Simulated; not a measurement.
Stretching the C1–O2 bond in CH2O (SMILES C=O) (multiplicity 1 held, fragments rigid). Energies count from the point at 1.199 Å.
Geometry at that point (charge 0, multiplicity 1):
```xyz
4

C     -0.5167     0.0983     0.0005
O      0.6610    -0.1258    -0.0006
H     -1.2694    -0.7141     0.0007
H     -0.9186     1.1303     0.0013
```

Unrestricted levels (U-) break spin symmetry where that is lower. Active spaces are followed from a long bond inwards. Levels need not reach the same state.

Correlated levels freeze the cores.

Codes used: unnamed code (Gaussian orbitals). Values without a source in brackets are computed.

Q: Give the energy at R = 3.836 Å at the level FIC-MRCISD+Q on CASSCF(4,4)/cc-pVDZ.

A: 169.2 kcal/mol

Q: What is the computed energy at R = 3.836 Å (U-SCS-MP2/cc-pVDZ)?

A: 175.5 kcal/mol

Q: Give the energy at R = 3.836 Å at the level U-CCSD(T)/cc-pVDZ.

A: 169.7 kcal/mol

Doubts at one or more of the structures used: a spin-contaminated determinant (U-SCS-MP2/cc-pVDZ, U-CCSD(T)/cc-pVDZ).

The program is a first-principles code.
